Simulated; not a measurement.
**A cut through the energy surface**

C2H3NS (SMILES SC1=CN1), closed shell, at its PBE0-D4/def2-TZVP minimum:

| atom | x (Å) | y (Å) | z (Å) |
| --- | --- | --- | --- |
| S1 | -0.7847 | 1.7895 | -0.1816 |
| C2 | -0.0479 | 0.2651 | -0.0483 |
| C3 | 0.1514 | -0.9898 | -0.1773 |
| N4 | 1.3027 | -0.1754 | 0.3768 |
| H5 | -1.8996 | 1.3545 | -0.7949 |
| H6 | -0.0097 | -1.9735 | -0.5719 |
| H7 | 1.2879 | -0.2703 | 1.3972 |

The angle H6–C3–C2 (156.3° at the minimum) is set to the values below, H6, with anything bonded beyond it, turning rigidly in the plane of the angle. Each method's energies count from its own value at the PBE0-D4 minimum structure. Computed with an electronic-structure code (basis: def2-TZVPP); correlated methods freeze the cores.

CCSD(T) energies along the scan:
| angle (°) | CCSD(T) (eV) |
| --- | --- |
| 126.3 | 0.445 |
| 132.8 | 0.271 |
| 139.4 | 0.139 |
| 146.0 | 0.051 |
| 152.6 | 0.006 |
| 159.2 | 0.004 |
| 165.8 | 0.044 |
| 172.4 | 0.126 |
| 179.0 | 0.247 |
They count from the CCSD(T) energy at the PBE0-D4 minimum.

Minimum and curvature along this coordinate at CCSD(T): A fifth-order fit through the nearest points gives 156.2°, with a curvature of about 0.97 meV/deg².

Largest difference from the CCSD(T) curve over the scan: PBE-D4 0.037; PBE0-D4 0.008; wB97M-V 0.010 eV. Each curve counts from its own value at the minimum.

T1 diagnostic: at most 0.013. The restricted Hartree–Fock reference is unstable towards an unrestricted one here.

For scale, one of the runs: CCSD(T)/def2-TZVPP, 177 basis functions (an equivalent command: `dft run in.yaml --threads 2`). The run took 24 s on 2 CPU threads (shared host), with 1.6 GiB of host memory at its peak.
